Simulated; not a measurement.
Molecular dynamics of BH4NO

Input:

```yaml
crystal:
  periodic: [false, false, false]
  atoms:
    - { symbol: B, position_ang: [0.016264, -0.045585, 0.037135] }
    - { symbol: "N", position_ang: [-0.025004, -0.044074, 1.441616] }
    - { symbol: H, position_ang: [-0.842417, -0.263673, 1.997836] }
    - { symbol: H, position_ang: [0.789534, 0.184718, 1.994588] }
    - { symbol: H, position_ang: [1.04794, 0.233997, -0.524658] }
    - { symbol: O, position_ang: [-1.050614, -0.347033, -0.756589] }
    - { symbol: H, position_ang: [-1.857104, -0.565051, -0.276429] }
basis:
  gaussian: { orbitals: def2-SVP }
hamiltonian:
  xc: cam_b3lyp
  dispersion: d4
md:
  timestep: 0.25
  n_steps: 250
  ensemble: nvt_langevin
  temperature: 200.0
  initial_velocities: maxwell_boltzmann
  seed: 878041
  friction: 0.01
  temperature_schedule:
    - { n_steps: 62, end_temperature: 200.0 }
    - { n_steps: 188, end_temperature: 600.0 }
```

Run as:

```bash
$ dft run input.yaml --threads 1 --pin off --max-ram 2048MiB --backend cpu --events-out ev --progress --plain --runs-dir out
```

It starts from a relaxed structure.

Output, in part (one step line in 9, the closing report, with atoms numbered from 0):

```
md step     0: t =     0.00 fs  T =   171.4 K (target 200.0 K)  F+E_penalty+E_count = -4275.95270742 eV  E_kin = 0.155112 eV  (23 SCF iters)
md step     9: t =     2.25 fs  T =   116.1 K (target 200.0 K)  F+E_penalty+E_count = -4275.88845948 eV  E_kin = 0.105030 eV  (22 SCF iters)
md step    18: t =     4.50 fs  T =   116.9 K (target 200.0 K)  F+E_penalty+E_count = -4275.90463003 eV  E_kin = 0.105784 eV  (23 SCF iters)
md step    27: t =     6.75 fs  T =    95.7 K (target 200.0 K)  F+E_penalty+E_count = -4275.86733276 eV  E_kin = 0.086567 eV  (22 SCF iters)
md step    36: t =     9.00 fs  T =    96.1 K (target 200.0 K)  F+E_penalty+E_count = -4275.86780565 eV  E_kin = 0.086949 eV  (22 SCF iters)
md step    45: t =    11.25 fs  T =    45.9 K (target 200.0 K)  F+E_penalty+E_count = -4275.83791969 eV  E_kin = 0.041550 eV  (22 SCF iters)
md step    54: t =    13.50 fs  T =   104.2 K (target 200.0 K)  F+E_penalty+E_count = -4275.86893838 eV  E_kin = 0.094318 eV  (25 SCF iters)
md step    63: t =    15.75 fs  T =    38.0 K (target 201.1 K)  F+E_penalty+E_count = -4275.83113786 eV  E_kin = 0.034387 eV  (24 SCF iters)
md step    72: t =    18.00 fs  T =   118.5 K (target 220.2 K)  F+E_penalty+E_count = -4275.89776224 eV  E_kin = 0.107193 eV  (25 SCF iters)
md step    81: t =    20.25 fs  T =    76.8 K (target 239.4 K)  F+E_penalty+E_count = -4275.87417455 eV  E_kin = 0.069486 eV  (22 SCF iters)
md step    90: t =    22.50 fs  T =   101.2 K (target 258.5 K)  F+E_penalty+E_count = -4275.88809101 eV  E_kin = 0.091571 eV  (23 SCF iters)
md step    99: t =    24.75 fs  T =    96.4 K (target 277.7 K)  F+E_penalty+E_count = -4275.85926552 eV  E_kin = 0.087258 eV  (22 SCF iters)
md step   108: t =    27.00 fs  T =   127.1 K (target 296.8 K)  F+E_penalty+E_count = -4275.87885402 eV  E_kin = 0.115010 eV  (25 SCF iters)
md step   117: t =    29.25 fs  T =    95.0 K (target 316.0 K)  F+E_penalty+E_count = -4275.86130767 eV  E_kin = 0.085913 eV  (22 SCF iters)
md step   126: t =    31.50 fs  T =   135.7 K (target 335.1 K)  F+E_penalty+E_count = -4275.90033697 eV  E_kin = 0.122784 eV  (23 SCF iters)
md step   135: t =    33.75 fs  T =   109.2 K (target 354.3 K)  F+E_penalty+E_count = -4275.86762190 eV  E_kin = 0.098802 eV  (22 SCF iters)
md step   144: t =    36.00 fs  T =   122.7 K (target 373.4 K)  F+E_penalty+E_count = -4275.88622256 eV  E_kin = 0.110985 eV  (22 SCF iters)
md step   153: t =    38.25 fs  T =   159.7 K (target 392.6 K)  F+E_penalty+E_count = -4275.88120782 eV  E_kin = 0.144524 eV  (23 SCF iters)
md step   162: t =    40.50 fs  T =   108.4 K (target 411.7 K)  F+E_penalty+E_count = -4275.85847984 eV  E_kin = 0.098085 eV  (22 SCF iters)
md step   171: t =    42.75 fs  T =   155.0 K (target 430.9 K)  F+E_penalty+E_count = -4275.86008699 eV  E_kin = 0.140262 eV  (24 SCF iters)
md step   180: t =    45.00 fs  T =   198.6 K (target 450.0 K)  F+E_penalty+E_count = -4275.87465361 eV  E_kin = 0.179737 eV  (25 SCF iters)
md step   189: t =    47.25 fs  T =   211.6 K (target 469.1 K)  F+E_penalty+E_count = -4275.83068651 eV  E_kin = 0.191489 eV  (25 SCF iters)
md step   198: t =    49.50 fs  T =   264.6 K (target 488.3 K)  F+E_penalty+E_count = -4275.80425754 eV  E_kin = 0.239459 eV  (26 SCF iters)
md step   207: t =    51.75 fs  T =   254.4 K (target 507.4 K)  F+E_penalty+E_count = -4275.80712578 eV  E_kin = 0.230177 eV  (24 SCF iters)
md step   216: t =    54.00 fs  T =   249.6 K (target 526.6 K)  F+E_penalty+E_count = -4275.80772104 eV  E_kin = 0.225883 eV  (25 SCF iters)
md step   225: t =    56.25 fs  T =   245.9 K (target 545.7 K)  F+E_penalty+E_count = -4275.78952749 eV  E_kin = 0.222535 eV  (25 SCF iters)
md step   234: t =    58.50 fs  T =   320.3 K (target 564.9 K)  F+E_penalty+E_count = -4275.81252362 eV  E_kin = 0.289802 eV  (25 SCF iters)
md step   243: t =    60.75 fs  T =   302.5 K (target 584.0 K)  F+E_penalty+E_count = -4275.78686647 eV  E_kin = 0.273724 eV  (26 SCF iters)
md step   250: t =    62.50 fs  T =   200.0 K (target 598.9 K)  F+E_penalty+E_count = -4275.75080443 eV  E_kin = 0.180966 eV  (24 SCF iters)
Total energy: -4275.75090300 eV, -157.1309474770 hartree
Atom 0 at     0.062329    -0.150021     0.001643 Å, force     0.477339     0.538235     0.291788 eV/Å
Atom 1 at     0.120475    -0.001308     1.411846 Å, force     1.152933    -0.035268    -1.546005 eV/Å
Atom 2 at    -0.542563    -0.102263     2.120897 Å, force    -1.800457    -0.260689     0.942802 eV/Å
Atom 3 at     0.980658     0.276118     1.835869 Å, force     0.813923     0.062252     0.050112 eV/Å
Atom 4 at     1.169556    -0.007520    -0.596109 Å, force    -1.209612    -0.105059     0.288475 eV/Å
Atom 5 at    -1.096804    -0.341354    -0.701230 Å, force     0.989060    -0.231956    -0.450559 eV/Å
Atom 6 at    -1.835136    -0.700620    -0.218358 Å, force    -0.423186     0.032486     0.423388 eV/Å
Dipole moment:    -0.192713    -0.085745     0.585635 e Å
```

The run went to its last step. The schedule's set-point averaged 467 K over the second half and the system 200 K, so it lags behind the ramp. A run of 0.062 ps of so small a system gives no equilibrium averages.

The same pairs are bonded in the first frame and the last. Pairs count as bonded within 1.25 times the sum of covalent radii (0.12 Å more for H–H).

Last frame:

```xyz
7
Properties=species:S:1:pos:R:3
B 0.062 -0.150 0.002
N 0.120 -0.001 1.412
H -0.543 -0.102 2.121
H 0.981 0.276 1.836
H 1.170 -0.007 -0.596
O -1.097 -0.341 -0.701
H -1.835 -0.701 -0.218
```

Time of the run: 6.5 min on 1 thread of Arm Neoverse V1 (shared host), peak memory 0.11 GiB.
